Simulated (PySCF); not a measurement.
C3H4N, charge +1, triplet, geometry from GFN2-xTB of the parent state (a higher spin typed on purpose: for a closed-shell molecule this is an excited state).

Input for PySCF:
```python
from pyscf import gto, scf, mp

mol = gto.M(
    atom='''
C    -0.139301   -1.722203   -0.003312
C     0.577244   -0.588904    0.007753
C     0.024276    0.669389    0.000862
H    -1.218846   -1.725937   -0.018664
H     0.354803   -2.681629    0.002973
H     1.665046   -0.591228    0.023218
N    -0.401452    1.739381   -0.004364
H    -0.764154    2.673437   -0.008799
''',
    basis='def2-svp',
    charge=1,
    spin=2,
    verbose=4,
)

mf = scf.UHF(mol)
mf.kernel()

pt = mp.MP2(mf)
pt.kernel()
print('E(MP2) = %.10f' % pt.e_tot)
mf.analyze()
```

Question: Give the nuclear repulsion energy that PySCF prints for this geometry.

Answer: 98.3259 Eh

Question: Give the total energy at the level MP2/def2-SVP.

Answer: -170.3447 Eh

The total energy belongs to the state on which the SCF converged, which isn't shown to be the lowest triplet. The nuclear repulsion depends only on the geometry and the nuclear charges.
